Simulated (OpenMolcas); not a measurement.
**AlH5S (Al(H2S)H3) at RI-MP2/MINI (RICD fitting)**

Aim: the energy along one coordinate of AlH5S (Al(H2S)H3). 

The calculation is run with OpenMolcas 26.06.

7 further runs of the same task are left out: 7 set aside as unsound or not needed.

### Step 1. The structure to begin with

AlH5S has 7 atoms, charge 0, and is taken as a singlet. SMILES: `[H][Al]([H])([H])<-[SH2]`. The shape comes from GFN2-xTB, which is rough for such elements, and wasn't checked as a minimum.

Bond lengths: Al1–S2 2.471 Å, S2–H3 1.332 Å, S2–H4 1.332 Å, Al1–H5 1.563 Å, Al1–H6 1.577 Å, Al1–H7 1.563 Å. Angles: Al1–S2–H3 90.6°, Al1–S2–H4 90.1°, S2–Al1–H5 96.0°, S2–Al1–H6 92.1°, S2–Al1–H7 95.6°, H3–S2–H4 92.6°, H5–Al1–H6 118.7°, H5–Al1–H7 120.8°, H6–Al1–H7 118.6°.

### Step 2. An energy scan at RI-MP2/MINI (RICD fitting)

Input file mol.input:

```
>>> ForEach K in (1, 2, 3, 4, 5, 6, 7)
&GATEWAY
BASLIB=$CurrDir
COORD=$CurrDir/point$K.xyz
BASIS=MINI
GROUP=NoSym
RICD
&SEWARD
&SCF
PRORBITALS=1 1
&MBPT2
FROZEN=10
>>> EndDo
```

The basis set MINI is read from a file made from the Basis Set Exchange's data (not shown).

Launch:

```console
$ export MOLCAS_MEM=1860
$ pymolcas mol.input > mol.log
```

Log:

```text
--- Start Module: gateway ---
[...]
--- Stop Module: gateway /rc=_RC_ALL_IS_WELL_ ---
[...]
      Basis functions           23
[...]
       Convergence after   8 Iterations
[...]
::    Total SCF energy                               -638.7862886642
[...]
WARNING!
Default frozen orbitals as non valence orbitals is overwritten by user input.
Default values:   7
[...]
       Reference weight ( Cref**2 )         =        0.97230
::    Total MBPT2 energy                             -638.8342036302
[...]
       Convergence after   7 Iterations
[...]
WARNING!
Default frozen orbitals as non valence orbitals is overwritten by user input.
Default values:   7
[...]
       Reference weight ( Cref**2 )         =        0.97160
::    Total MBPT2 energy                             -638.8717037969
[...]
       Convergence after   7 Iterations
[...]
WARNING!
Default frozen orbitals as non valence orbitals is overwritten by user input.
Default values:   7
[...]
       Reference weight ( Cref**2 )         =        0.96990
::    Total MBPT2 energy                             -638.9133351850
[...]
       Convergence after   7 Iterations
[...]
WARNING!
Default frozen orbitals as non valence orbitals is overwritten by user input.
Default values:   7
[...]
       Reference weight ( Cref**2 )         =        0.96886
::    Total MBPT2 energy                             -638.9228702712
[...]
       Convergence after   7 Iterations
[...]
::    Total SCF energy                               -638.8737843947
[...]
WARNING!
Default frozen orbitals as non valence orbitals is overwritten by user input.
Default values:   7
[...]
       Reference weight ( Cref**2 )         =        0.96771
::    Total MBPT2 energy                             -638.9271448657
[...]
--- Start Module: scf ---
[...]
       Convergence after   7 Iterations
[...]
::    Total SCF energy                               -638.8690987751
[...]
      Total spin, S                                     0.0000000000
[...]
      Total electronic charge=   34.000000
      Total            charge=   -0.000000
[...]
      Dipole Moment (debye):
      Origin of the operator (angstrom)=    0.3812   -0.2712    0.2919
                   X= -1.1283E+00               Y=  1.4787E+00               Z=  2.7323E+00           Total=  3.3053E+00
      Quadrupole Moment (debye*angstrom):
[...]
--- Stop Module: scf /rc=_RC_ALL_IS_WELL_ ---
--- Start Module: mbpt2 ---
[...]
WARNING!
Default frozen orbitals as non valence orbitals is overwritten by user input.
Default values:   7
[...]
       Reference weight ( Cref**2 )         =        0.96494
::    Total MBPT2 energy                             -638.9251667240
[...]
--- Stop Module: mbpt2 /rc=_RC_ALL_IS_WELL_ ---
[...]
```

Wall time 9 s (1 thread of Arm Neoverse V2, shared host).

The scan, from its lowest point:

```csv
H4–S2 (Å),energy (kJ/mol)
1.132,244.0
1.199,145.6
1.265,79.5
1.332,36.3
1.399,11.2
1.465,0.0
1.598,5.2
```

### Step 3. Summary of results

At RI-MP2/MINI (RICD fitting), 10 core orbitals frozen:

| quantity | value |
| --- | --- |
| lowest energy of the scan | -638.92714 Eh |
